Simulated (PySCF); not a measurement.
# triplet CH6N2: levels of theory compared

We compute a comparison of 6 runs (U-wB97M-V/cc-pVDZ, UB2PLYP/cc-pVDZ, UB3LYP/cc-pVDZ, UCAM-B3LYP/cc-pVDZ, UM06-2X/cc-pVDZ, UPBE0/cc-pVDZ) of triplet CH6N2. The job is set up through a Python script.

The results are computed with PySCF 2.14.0.

1 further run of the same task is left out (set aside as unsound or not needed).

### 1 The system as given

The species is CH6N2 (9 atoms), meant as a triplet with charge 0. As SMILES of the parent species, `CNN`. The shape is that of a PBE0-D4/def2-TZVP optimisation. This is one conformer, not always the lowest. That shape belongs to the parent species and isn't relaxed for this state.

Bond lengths: C1–N2 1.445 Å, N2–N3 1.412 Å, C1–H4 1.102 Å, C1–H5 1.093 Å, C1–H6 1.091 Å, N2–H7 1.015 Å, N3–H8 1.017 Å, N3–H9 1.011 Å. Some angles: C1–N2–N3 110.6°, C1–N2–H7 109.7°, N3–N2–H7 111.5°, N2–C1–H4 114.0°, N2–C1–H5 108.8°, N2–C1–H6 109.0°, N2–N3–H8 112.5°, N2–N3–H9 108.7°, H4–C1–H5 108.3°, H4–C1–H6 107.9°.

### 2 The energy at U-wB97M-V/cc-pVDZ (run 1)

calc.py reads:

```python
from pyscf import gto, dft

mol = gto.Mole()
mol.atom = [
    ('C', (-0.632300, 0.772800, -0.416900)),
    ('N', (0.617000, 0.174400, -0.007000)),
    ('N', (0.386900, -0.878100, 0.905200)),
    ('H', (-1.339400, 0.063700, -0.877000)),
    ('H', (-0.423200, 1.566400, -1.138500)),
    ('H', (-1.118900, 1.213000, 0.454700)),
    ('H', (1.126500, -0.146800, -0.824300)),
    ('H', (0.164900, -1.755100, 0.439600)),
    ('H', (1.218500, -1.010300, 1.464200)),
]
mol.verbose = 3
mol.charge = 0
mol.spin = 2
mol.basis = 'cc-pvdz'
mol.max_memory = 1860
mol.build()

calc0 = dft.UKS(mol)
calc0.xc = 'wb97m-v'
calc0.grids.level = 5
calc0.conv_tol = 1e-10
calc0.nlcgrids.level = 1
calc0.kernel()
if not calc0.converged:
    calc0 = calc0.newton().run(calc0.mo_coeff, calc0.mo_occ)

e_tot = calc0.e_tot
print('E = %.10f Eh' % e_tot)
```

The run is started by

```bash
$ OMP_NUM_THREADS=1 python calc.py
```

Standard output:

```text
WARN: HOMO 0.0766826595138852 >= LUMO -0.249380473597681

WARN: HOMO -0.0976285976810862 >= LUMO -0.183217303066011

WARN: HOMO -0.0843281030082901 >= LUMO -0.119701293689329

WARN: HOMO -0.0830040419023783 >= LUMO -0.108191029373128

WARN: HOMO -0.0857548850441363 >= LUMO -0.107689929826998

WARN: HOMO -0.0860206366188803 >= LUMO -0.103465050745367

WARN: HOMO -0.0856401641679656 >= LUMO -0.101794871521709

WARN: HOMO -0.0852784955249923 >= LUMO -0.10147180094241

WARN: HOMO -0.0850872823555298 >= LUMO -0.101057539808283

WARN: HOMO -0.0850884628430268 >= LUMO -0.100761308808972

WARN: HOMO -0.085004979048942 >= LUMO -0.100573607854418

WARN: HOMO -0.084841833621593 >= LUMO -0.100253387144929

WARN: HOMO -0.0847923545650913 >= LUMO -0.100147153912309

WARN: HOMO -0.0847778984684151 >= LUMO -0.100033054171777

WARN: HOMO -0.0847625260230709 >= LUMO -0.0998900116654755

WARN: HOMO -0.0847644583947238 >= LUMO -0.0998912490621273

WARN: HOMO -0.0847633648668951 >= LUMO -0.0998800350205507

WARN: HOMO -0.0847624794879369 >= LUMO -0.0998619326808208

WARN: HOMO -0.0847635512709473 >= LUMO -0.0998676795037148

WARN: HOMO -0.0847646279360159 >= LUMO -0.0998668772403986

WARN: HOMO -0.0847645724135506 >= LUMO -0.0998676219330941

WARN: HOMO -0.084765183852348 >= LUMO -0.0998682492435865

WARN: HOMO -0.084765345203182 >= LUMO -0.099868552225209

WARN: HOMO -0.0847654266093532 >= LUMO -0.09986874511671

WARN: HOMO -0.0847654820237125 >= LUMO -0.0998688897889881

converged SCF energy = -150.857530968603  <S^2> = 2.0039503  2S+1 = 3.0026324
E = -150.8575309686 Eh
```

Run time: 3.4 min. Hardware: 1 thread of Arm Neoverse V1, shared host; peak memory 0.45 GiB.

### 3 A single-point energy at UB2PLYP/cc-pVDZ (run 2)

mol.xyz reads:

```xyz
9
CH6N2
C     -0.632300     0.772800    -0.416900
N      0.617000     0.174400    -0.007000
N      0.386900    -0.878100     0.905200
H     -1.339400     0.063700    -0.877000
H     -0.423200     1.566400    -1.138500
H     -1.118900     1.213000     0.454700
H      1.126500    -0.146800    -0.824300
H      0.164900    -1.755100     0.439600
H      1.218500    -1.010300     1.464200
```

job.py reads:

```python
from pyscf import gto, dft, mp

system = gto.M(
    atom='mol.xyz',
    spin=2,
    max_memory=1860,
    basis='cc-pvdz',
    charge=0,
    verbose=3,
)

mf = dft.UKS(system)
mf.xc = '0.53*HF + 0.47*B88, 0.73*LYP'
mf.conv_tol = 1e-10
mf.grids.level = 5
mf.kernel()
if not mf.converged:
    mf = mf.newton().run(mf.mo_coeff, mf.mo_occ)

pt = mp.MP2(mf, frozen=3).run()
e_final = mf.e_tot + 0.27 * pt.e_corr
print('PT2 part  %.8f' % (0.27 * pt.e_corr))
print('E(%s) = %.9f' % ('B2PLYP', e_final))
```

The run is started by

```bash
$ OMP_NUM_THREADS=1 python job.py
```

Standard output:

```text
WARN: HOMO 0.057538131914344 >= LUMO -0.254524133606063

WARN: HOMO -0.0542901091619905 >= LUMO -0.203956875398886

WARN: HOMO -0.039372871215829 >= LUMO -0.138020214447311

WARN: HOMO -0.0378849211820551 >= LUMO -0.12320240352124

WARN: HOMO -0.040947675245246 >= LUMO -0.120578630855638

WARN: HOMO -0.0417782521406611 >= LUMO -0.114539359336656

WARN: HOMO -0.0420424285867953 >= LUMO -0.109280329254171

WARN: HOMO -0.0419428880377692 >= LUMO -0.108074703160701

WARN: HOMO -0.0417218970038853 >= LUMO -0.107411448293489

WARN: HOMO -0.0417990075523953 >= LUMO -0.107258768746698

WARN: HOMO -0.0417644601388232 >= LUMO -0.107385344778634

WARN: HOMO -0.0417545242093285 >= LUMO -0.107293126695334

WARN: HOMO -0.041741580454238 >= LUMO -0.107329403804747

WARN: HOMO -0.0417514248115407 >= LUMO -0.107329469703692

WARN: HOMO -0.0417484821282672 >= LUMO -0.107330274519585

WARN: HOMO -0.0417482850849646 >= LUMO -0.107336725402236

WARN: HOMO -0.0417485804887034 >= LUMO -0.107338231903956

WARN: HOMO -0.0417484949588447 >= LUMO -0.107338711647632

WARN: HOMO -0.0417485853882011 >= LUMO -0.107339000231378

converged SCF energy = -150.617752547158  <S^2> = 2.0071358  2S+1 = 3.0047535
E(UMP2) = -151.198405770665  E_corr = -0.580653223507298
E(SCS-UMP2) = -151.188616391924  E_corr = -0.570863844765957
PT2 part  -0.15677637
E(B2PLYP) = -150.774528918
```

Run time: 37 s. Hardware: 1 thread of Arm Neoverse V1, shared host; peak memory 0.38 GiB.

Runs 3 to 5 aren't shown in full; the table further down has their settings and results.

### 4 The energy at UPBE0/cc-pVDZ (run 6)

run.py reads:

```python
from pyscf import gto, dft

system = gto.M(
    atom='''
C     -0.632300     0.772800    -0.416900
N      0.617000     0.174400    -0.007000
N      0.386900    -0.878100     0.905200
H     -1.339400     0.063700    -0.877000
H     -0.423200     1.566400    -1.138500
H     -1.118900     1.213000     0.454700
H      1.126500    -0.146800    -0.824300
H      0.164900    -1.755100     0.439600
H      1.218500    -1.010300     1.464200
''',
    basis='cc-pvdz',
    max_memory=1860,
    verbose=4,
    charge=0,
    spin=2,
)

calc0 = dft.UKS(system, xc='pbe0')
calc0.grids.level = 5
calc0.conv_tol = 1e-10
calc0.kernel()
if not calc0.converged:
    calc0 = calc0.newton().run(calc0.mo_coeff, calc0.mo_occ)

e_tot = calc0.e_tot
print(f'total energy: {e_tot:.8f} hartree')
```

The run is started by

```bash
$ OMP_NUM_THREADS=1 python run.py
```

Standard output:

```text
PySCF version 2.14.0

[... 63 lines left out ...]
[... the frontier-level lines of each cycle are left out ...]
[... 11 lines left out ...]
[... 11 lines left out ...]
[... 11 lines left out ...]
[... 11 lines left out ...]
[... 11 lines left out ...]
[... 11 lines left out ...]
[... 5 lines left out ...]

cycle= 15 E= -150.771642108595  delta_E= -6.84e-09  |g|= 1.77e-05  |ddm|= 0.00143


cycle= 16 E= -150.771642108859  delta_E= -2.64e-10  |g|= 4.1e-06  |ddm|= 0.000125


cycle= 17 E= -150.771642108974  delta_E= -1.15e-10  |g|= 2.28e-06  |ddm|= 0.000205


cycle= 18 E= -150.771642108981  delta_E= -6.99e-12  |g|= 9.13e-07  |ddm|= 3.7e-05


Extra cycle  E= -150.771642108981  delta_E= -6.82e-13  |g|= 1.02e-06  |ddm|= 5.44e-06
converged SCF energy = -150.771642108981  <S^2> = 2.0045045  2S+1 = 3.0030015
total energy: -150.77164211 hartree
```

It took 36 s on 1 thread of Arm Neoverse V1, shared host; peak memory 0.38 GiB.

### 5 The series

| run | level | nlc grid | frozen core orbitals | energy (Eh) | dipole moment (D) | HOMO energy (eV) | ⟨S²⟩ | wall time |
| --- | --- | --- | --- | --- | --- | --- | --- | --- |
| 1 | U-wB97M-V/cc-pVDZ | 1 | – | -150.857531 | 2.10 | -2.31 | 2.004 | 3.4 min |
| 2 | UB2PLYP/cc-pVDZ | – | 3 | -150.774529 | 2.22 | -1.14 | 2.007 | 37 s |
| 3 | UB3LYP/cc-pVDZ | – | – | -150.951189 | 1.71 | -0.62 | 2.004 | 32 s |
| 4 | UCAM-B3LYP/cc-pVDZ | – | – | -150.863888 | 2.00 | -1.62 | 2.004 | 48 s |
| 5 | UM06-2X/cc-pVDZ | – | – | -150.864041 | 2.07 | -1.42 | 2.004 | 93 s |
| 6 | UPBE0/cc-pVDZ | – | – | -150.771642 | 1.98 | -0.75 | 2.005 | 36 s |

### 6 Summary of results

| quantity | value |
| --- | --- |
| run 6: total energy | -150.77164 Eh |
| run 6: dipole moment | 1.98 D |
| run 6: HOMO energy (highest over α and β) | -0.75 eV |
| run 6: ⟨S²⟩ | 2.005 |

In words: The dipole moment (its size) runs from 1.71 D (UB3LYP/cc-pVDZ) to 2.22 D (UB2PLYP/cc-pVDZ). A double hybrid's value is that of its SCF part. Totals of different functionals can't be ranked against each other. All runs together took 7.5 min, the longest 3.4 min.
